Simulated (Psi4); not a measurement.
# BNH2 (SMILES B[N]): UMP2/cc-pVTZ

Aim: the energy change on altering one bond length of BNH2 at UMP2/cc-pVTZ, from 2 runs. 

The results are computed with Psi4 1.11.

3 further runs of the same task are left out: 3 set aside as unsound or not needed.

**1. Starting point**

BNH2 has 4 atoms, charge 0, and is taken as a triplet. As SMILES, `B[N]`. The coordinates come from a GFN2-xTB relaxation.

Bond lengths: B1–N2 1.312 Å, B1–H3 1.184 Å, B1–H4 1.184 Å. Angles: N2–B1–H3 118.7°, N2–B1–H4 118.7°, H3–B1–H4 122.6°.

**2. The energy at UMP2/cc-pVTZ**

File job.in:

```
memory 1600 mb

molecule {
  0 3
  B
  N 1 1.311904
  H 1 1.184179 2 118.71318
  H 1 1.184187 3 122.57402 2 179.99791
  symmetry c1
}

set globals {
  reference uhf
  puream true
  e_convergence 1e-09
  d_convergence 1e-08
  scf_type pk
  num_frozen_docc 2
  mp2_type conv
  maxiter 200
}

E = energy('mp2/cc-pVTZ')
```

Launch:

```sh
$ psi4 -n 1 job.in job.out
```

job.out:

```text
[...]
  Running in c1 symmetry.
[...]
  Nuclear repulsion =   22.289474237508600
[...]
  Multiplicity = 3
[...]
  Nalpha       = 8
  Nbeta        = 6
[...]
    Number of basis functions: 88
[...]
   @UHF iter   1:   -80.09671527257825   -9.46354e-01   3.17963e-03 DIIS/ADIIS
[...]
   @UHF iter  17:   -80.19722628589429    1.99094e-11   2.73068e-09 DIIS
[...]
   @S^2 Observed:                2.061641365E+00
[...]
    Orbital Energies [Eh]
    ---------------------
    Alpha Occupied:
       1A    -15.665274     2A     -7.618129     3A     -1.230624
       4A     -0.748170     5A     -0.647424     6A     -0.603226
       7A     -0.536641     8A     -0.455500
    Alpha Virtual:
       9A      0.123150    10A      0.176823    11A      0.233682
      12A      0.234638    13A      0.273345    14A      0.303126
      15A      0.349519    16A      0.487394    17A      0.518331
      18A      0.545466    19A      0.571378    20A      0.587456
      21A      0.654821    22A      0.699274    23A      0.755260
      24A      0.764204    25A      0.871154    26A      0.951633
[...]
  @UHF Final Energy:   -80.19722628589429
   => Energetics <=
    Nuclear Repulsion Energy =             22.2894742375085997
    One-Electron Energy =                -151.7214062871344709
    Two-Electron Energy =                  49.2347057637315686
    Total Energy =                        -80.1972262858942884
  UHF NO Occupations:
  HONO-2 :    6  A 1.9752790
  HONO-1 :    7  A 1.0000000
[...]
 Multipole Moments:
 ------------------------------------------------------------------------------------
     Multipole            Electronic (a.u.)      Nuclear  (a.u.)        Total (a.u.)
 ------------------------------------------------------------------------------------
 L = 1.  Multiply by 2.5417464519 to convert [e a0] to [Debye]
 Dipole X            :          0.0000332           -0.0000329            0.0000003
 Dipole Y            :          0.0000139           -0.0000097            0.0000042
 Dipole Z            :          1.8035921           -1.6557274            0.1478647
 Magnitude           :                                                    0.1478647
[...]
	SCS-MP2 Total Energy (a.u.)        :   -80.43453840649951
	SOS-MP2 Total Energy (a.u.)        :   -80.41706736584405
	SCSN-MP2 Total Energy (a.u.)       :   -80.28947338055517
[...]
	SOS-PI-MP2 Total Energy (a.u.)     :   -80.45370754583567
[...]
	MP2 Total Energy (a.u.)            :   -80.43284030781882
[...]
```

It took 8.4 s on 1 thread of Intel Xeon Platinum 8488C (Sapphire Rapids), shared host; peak memory 0.45 GiB.

**3. The distorted shape at the same level**

File bh2n.xyz:

```xyz
4
BH2N
B     -0.105059    -0.515383     0.763567
N      0.972471    -0.713623     1.485177
H     -1.126229    -0.995953     1.122097
H      0.050890     0.659060    -1.008340
```

File job.py:

```python
import psi4

psi4.set_memory(1600000000)
psi4.set_num_threads(1)
psi4.set_output_file('psi4.out', False)

with open('bh2n.xyz') as f:
    atoms = ''.join(f.readlines()[2:])
mol = psi4.geometry('0 3\n' + atoms + 'symmetry c1')

options = {'basis': 'cc-pVTZ', 'reference': 'uhf', 'puream': True, 'e_convergence': 1e-09, 'd_convergence': 1e-08, 'scf_type': 'pk', 'num_frozen_docc': 2, 'mp2_type': 'conv', 'maxiter': 200}
psi4.set_options(options)

result = psi4.energy('mp2')
print(f'mp2 energy: {result:.10f} Eh')
```

Launch:

```sh
$ python job.py
```

psi4.out:

```text
[...]
  Running in c1 symmetry.
[...]
  Nuclear repulsion =   20.735492030814424
[...]
  Multiplicity = 3
[...]
  Nalpha       = 8
  Nbeta        = 6
[...]
    Number of basis functions: 88
[...]
   @UHF iter   1:   -79.91064861399039   -9.63661e-01   5.49419e-03 ADIIS/DIIS
[...]
   @UHF iter  37:   -80.11061647224332    5.68434e-12   5.57747e-09 DIIS
[...]
   @S^2 Observed:                2.067706118E+00
[...]
    Orbital Energies [Eh]
    ---------------------
    Alpha Occupied:
       1A    -15.583054     2A     -7.653349     3A     -1.135339
       4A     -0.658174     5A     -0.591139     6A     -0.528032
       7A     -0.457367     8A     -0.450447
    Alpha Virtual:
       9A      0.070510    10A      0.119072    11A      0.178963
      12A      0.240983    13A      0.273026    14A      0.294267
      15A      0.334290    16A      0.351238    17A      0.478636
      18A      0.502952    19A      0.562106    20A      0.615062
      21A      0.630015    22A      0.665186    23A      0.718260
      24A      0.729797    25A      0.796547    26A      0.815009
[...]
  @UHF Final Energy:   -80.11061647224332
   => Energetics <=
    Nuclear Repulsion Energy =             20.7354920308144237
    One-Electron Energy =                -148.9680061774664068
    Two-Electron Energy =                  48.1218976744086717
    Total Energy =                        -80.1106164722433221
  UHF NO Occupations:
  HONO-2 :    6  A 1.9708709
  HONO-1 :    7  A 1.0000000
[...]
 Multipole Moments:
 ------------------------------------------------------------------------------------
     Multipole            Electronic (a.u.)      Nuclear  (a.u.)        Total (a.u.)
 ------------------------------------------------------------------------------------
 L = 1.  Multiply by 2.5417464519 to convert [e a0] to [Debye]
 Dipole X            :          0.4798674           -1.2973153           -0.8174479
 Dipole Y            :         -0.2393634            0.7216231            0.4822597
 Dipole Z            :          0.5570449           -1.6220403           -1.0649955
 Magnitude           :                                                    1.4265381
[...]
	SCS-MP2 Total Energy (a.u.)        :   -80.36988619171035
	SOS-MP2 Total Energy (a.u.)        :   -80.34991602073552
	SCSN-MP2 Total Energy (a.u.)       :   -80.21605897499043
[...]
	SOS-PI-MP2 Total Energy (a.u.)     :   -80.38979927881756
[...]
	MP2 Total Energy (a.u.)            :   -80.36994327557798
[...]
```

On the terminal:

```text
mp2 energy: -80.3699432756 Eh
```

Run time: 7.5 s. Hardware: 1 thread of Intel Xeon Platinum 8488C (Sapphire Rapids), shared host; peak memory 0.45 GiB.

**4. What came out**

Level: UMP2/cc-pVTZ, 2 core orbitals frozen.

```
                                                                   quantity         value
                                                  first shape: total energy  -80.43284 Eh
    first shape: HOMO energy (Hartree–Fock orbitals) (highest over α and β)     -11.63 eV
     first shape: LUMO energy (Hartree–Fock orbitals) (lowest over α and β)       0.29 eV
                   first shape: correlation energy (2 core orbitals frozen)    -235.6 mEh
                             first shape: ⟨S²⟩ of the reference determinant         2.062
                                              distorted shape: total energy  -80.36994 Eh
distorted shape: HOMO energy (Hartree–Fock orbitals) (highest over α and β)     -10.39 eV
 distorted shape: LUMO energy (Hartree–Fock orbitals) (lowest over α and β)      -1.54 eV
               distorted shape: correlation energy (2 core orbitals frozen)    -259.3 mEh
                         distorted shape: ⟨S²⟩ of the reference determinant         2.068
          energy change with the B1–H4 bond stretched from 1.184 to 2.131 Å      1.712 eV
```

What this shows: With the B1–H4 bond stretched from 1.184 to 2.131 Å the energy rises by 1.71 eV (39 kcal/mol). The first shape isn't relaxed at this level, so the change isn't measured from a minimum.
